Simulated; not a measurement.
Born–Oppenheimer molecular dynamics of C2H6O + CO (11 atoms, charge 0, multiplicity 1). It starts from a relaxed structure.

Computed with an electronic-structure code, UHF/STO-3G.

* ensemble: NVT, Nosé–Hoover chain
* time step: 0.5 fs
* steps asked: 150
* set temperature: 2000 K
* thermostat: time constant 100 fs, chain length 3 (defaults)
* masses: H 2.014 u
* seed: 413630

First frame:

```xyz
11
Properties=species:S:1:pos:R:3
C -0.268 0.192 -3.184
O -1.194 0.827 -3.411
C 0.080 -0.782 1.376
C 0.591 0.206 0.303
O -0.456 0.724 -0.530
H 0.916 -1.186 1.938
H -0.455 -1.604 0.910
H -0.591 -0.284 2.071
H 1.288 -0.309 -0.364
H 1.144 1.019 0.791
H -1.056 1.197 0.100
```

Problem. What does the run give?

Solution. The run went to its last step.

- steps done: 150
- time covered: 75 fs
- mean temperature over the second half: 1156 K
- spread of the potential energy over the second half: 23.2 meV per atom
- mean potential energy of the second half above the start: 107.5 meV per atom

The conserved energy stayed within 1.7 meV per atom of its start (net change 0.53 meV per atom), so the integration is sound. The mean temperature of the second half is 42 % below the set value. A run of 0.075 ps of so small a system gives no equilibrium averages. Limits of this set-up: minimal basis.

Problem. What happens to the structure?

Solution. The same pairs are bonded in the first frame and the last. Pairs count as bonded within 1.25 times the sum of covalent radii (0.12 Å more for H–H). Another seed would give other details.

Problem. How do temperature and energy run in time?

Solution. 
| time (fs) | T (K) | potential energy less start (eV) | conserved less start (meV/atom) |
| --- | --- | --- | --- |
| 0.0 | 2000 | 0.000 | 0.00 |
| 3.5 | 730 | 1.494 | 1.55 |
| 7.0 | 1380 | 0.727 | 0.33 |
| 10.5 | 910 | 1.290 | 1.45 |
| 14.0 | 1460 | 0.648 | 0.85 |
| 17.5 | 977 | 1.220 | 1.14 |
| 21.0 | 1190 | 0.972 | 0.47 |
| 24.5 | 1142 | 1.036 | 0.56 |
| 28.0 | 1095 | 1.106 | 0.93 |
| 31.5 | 1141 | 1.062 | 0.87 |
| 35.0 | 941 | 1.313 | 1.26 |
| 38.5 | 1141 | 1.089 | 0.85 |
| 42.0 | 1103 | 1.151 | 0.89 |
| 45.5 | 1045 | 1.236 | 1.02 |
| 49.0 | 1278 | 0.982 | 0.55 |
| 52.5 | 1108 | 1.203 | 0.91 |
| 56.0 | 922 | 1.448 | 1.25 |
| 59.5 | 1261 | 1.072 | 1.00 |
| 63.0 | 1152 | 1.235 | 1.20 |
| 66.5 | 1388 | 0.981 | 0.50 |
| 70.0 | 758 | 1.750 | 1.44 |
| 73.5 | 1691 | 0.688 | 0.55 |

The run took 5 min on 1 thread of AMD EPYC (Zen 3), on a shared host, peak memory 0.093 GiB.
